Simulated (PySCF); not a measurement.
# triplet HNO2: levels of theory compared

Wanted: a comparison of 6 runs (UHF/STO-3G, UHF/3-21G, UB3LYP/6-31G*, U-wB97M-V/def2-TZVP, UB2PLYP/def2-TZVP, USCS-MP2/def2-TZVP) of triplet HNO2. Input form: a Python script.

Program for the calculation: PySCF 2.14.0.

2 further runs of the same task are left out: 2 set aside as unsound or not needed.

**1. The molecule**

HNO2: 4 atoms, total charge 0, spin state triplet. SMILES of the parent species: `O=NO`. Geometry: relaxed at PBE0-D4/def2-TZVP. That shape belongs to the parent species and isn't relaxed for this state.

Bond lengths: O1–N2 1.162 Å, N2–O3 1.397 Å, O3–H4 0.967 Å. Angles: O1–N2–O3 111.2°, N2–O3–H4 102.9°.

**2. A single-point energy at UHF/STO-3G (run 1)**

Input file input.py:

```python
from pyscf import gto, scf

mol = gto.Mole()
mol.atom = '''
O    0.413650   0.047230   1.437260
N    0.320150  -0.419400   0.377370
O   -0.362650   0.434660  -0.492650
H   -0.371140  -0.062490  -1.321980
'''
mol.spin = 2
mol.basis = 'sto-3g'
mol.max_memory = 1860
mol.verbose = 3
mol.build()

mf = scf.UHF(mol)
mf.conv_tol = 1e-10
mf.kernel()
if not mf.converged:
    mf = mf.newton().run(mf.mo_coeff, mf.mo_occ)

e_final = mf.e_tot
print('E = %.10f Eh' % e_final)
```

Launch:

```sh
$ OMP_NUM_THREADS=1 python input.py
```

Log:

```text
WARN: HOMO 0.0367744466639592 >= LUMO -0.213592907579031

converged SCF energy = -201.869484622653  <S^2> = 2.0208904  2S+1 = 3.0138948
E = -201.8694846227 Eh
```

Run time: 0.6 s. Hardware: 1 thread of Arm Neoverse V2, shared host; peak memory 0.098 GiB.

**3. A single-point energy at UHF/3-21G (run 2)**

Input file start.xyz:

```xyz
4

O      0.413650     0.047230     1.437260
N      0.320150    -0.419400     0.377370
O     -0.362650     0.434660    -0.492650
H     -0.371140    -0.062490    -1.321980
```

Input file run.py:

```python
from pyscf import gto, scf

mol = gto.M(
    atom='start.xyz',
    verbose=4,
    basis='3-21g',
    spin=2,
    max_memory=1860,
    charge=0,
)

mf = scf.UHF(mol)
mf.conv_tol = 1e-10
mf.kernel()
if not mf.converged:
    mf = mf.newton().run(mf.mo_coeff, mf.mo_occ)

etot = mf.e_tot
print('E = %.10f Eh' % etot)
```

Launch:

```sh
$ OMP_NUM_THREADS=1 python run.py
```

Log:

```text
PySCF version 2.14.0

[INPUT] num. atoms = 4
[INPUT] num. electrons = 24
[INPUT] charge = 0
[INPUT] spin (= nelec alpha-beta = 2S) = 2
[INPUT] symmetry False subgroup None
[INPUT] Mole.unit = angstrom
[INPUT] Symbol           X                Y                Z      unit          X                Y                Z       unit  Magmom
[INPUT]  1 O      0.413650000000   0.047230000000   1.437260000000 AA    0.781685211426   0.089251764863   2.716027769792 Bohr   0.0
[INPUT]  2 N      0.320150000000  -0.419400000000   0.377370000000 AA    0.604995818780  -0.792551136643   0.713125947627 Bohr   0.0
[INPUT]  3 O     -0.362650000000   0.434660000000  -0.492650000000 AA   -0.685309179074   0.821388357303  -0.930973575267 Bohr   0.0
[INPUT]  4 H     -0.371140000000  -0.062490000000  -1.321980000000 AA   -0.701352953871  -0.118088985524  -2.498180142153 Bohr   0.0

nuclear repulsion = 70.5538671393817
number of shells = 17
number of NR pGTOs = 48
number of NR cGTOs = 29
basis = 3-21g
ecp = {}

[... 20 lines left out ...]
WARN: HOMO -0.0138372707098924 >= LUMO -0.257920594670904
[... 74 lines left out ...]
converged SCF energy = -203.418027769766  <S^2> = 2.0336205  2S+1 = 3.0223306
E = -203.4180277698 Eh
```

Wall time 0.62 s (1 thread of Arm Neoverse V2, shared host); peak memory 0.098 GiB.

Runs 3 to 5 aren't shown in full; the table further down has their settings and results.

**4. The energy at USCS-MP2/def2-TZVP (run 6)**

start.xyz is that of step 3.

Input file calc.py:

```python
from pyscf import gto, mp

system = gto.Mole()
system.atom = 'start.xyz'
system.spin = 2
system.verbose = 3
system.basis = 'def2-tzvp'
system.max_memory = 1860
system.build()

mf = system.UHF()
mf.conv_tol = 1e-10
mf.kernel()
if not mf.converged:
    mf = mf.newton().run(mf.mo_coeff, mf.mo_occ)

pt = mp.MP2(mf, frozen=3).run()
e_final = mf.e_tot + 1.2 * pt.e_corr_os + pt.e_corr_ss / 3
print(f'total energy: {e_final:.8f} hartree')
```

Launch:

```sh
$ OMP_NUM_THREADS=1 python calc.py
```

Log:

```text
WARN: HOMO -0.0323065984153885 >= LUMO -0.27158905551844

converged SCF energy = -204.676806329117  <S^2> = 2.0472954  2S+1 = 3.0313663
E(UMP2) = -205.288153082143  E_corr = -0.611346753025676
E(SCS-UMP2) = -205.268960462941  E_corr = -0.592154133823462
total energy: -205.26896046 hartree
```

Wall time 4.5 s (1 thread of Arm Neoverse V2, shared host); peak memory 0.25 GiB.

**5. All runs side by side**

```
run                                level  integration grid  nlc grid  energy (Eh)  dipole moment (D) of the reference  HOMO energy (eV)  LUMO energy (eV)  wall time
  1                           UHF/STO-3G                 –         –  -201.869485                                1.48             -7.78              6.02      0.6 s
  2                            UHF/3-21G                 –         –  -203.418028                                2.39            -10.60              1.90     0.62 s
  3  UB3LYP/6-31G* (spherical functions)                 5         –  -205.599684                                2.34             -4.87             -4.33      8.1 s
  4                  U-wB97M-V/def2-TZVP                 5         1  -205.645343                                2.31             -7.89             -2.11       80 s
  5                    UB2PLYP/def2-TZVP                 5         –  -205.565555                                2.29             -7.55             -2.47       26 s
  6                   USCS-MP2/def2-TZVP                 –         –  -205.268960                                2.05            -10.74              1.12      4.5 s
```

**6. Outcome**

| quantity | value |
| --- | --- |
| run 6: total energy | -205.26896 Eh |
| run 6: dipole moment (Hartree–Fock density) | 2.05 D |
| run 6: HOMO energy (Hartree–Fock orbitals) (highest over α and β) | -10.74 eV |
| run 6: LUMO energy (Hartree–Fock orbitals) (lowest over α and β) | 1.12 eV |
| run 6: correlation energy (3 core orbitals frozen) | -592.2 mEh |
| run 6: ⟨S²⟩ of the reference determinant | 2.047 |

What this shows: Over runs 1, 2, 3, 4, 5 the dipole moment (its size) runs from 1.48 D (UHF/STO-3G) to 2.39 D (UHF/3-21G). Totals of different functionals can't be ranked against each other. In run 1 the basis is minimal, so the values are rough. All runs together took 2 min, the longest 80 s.
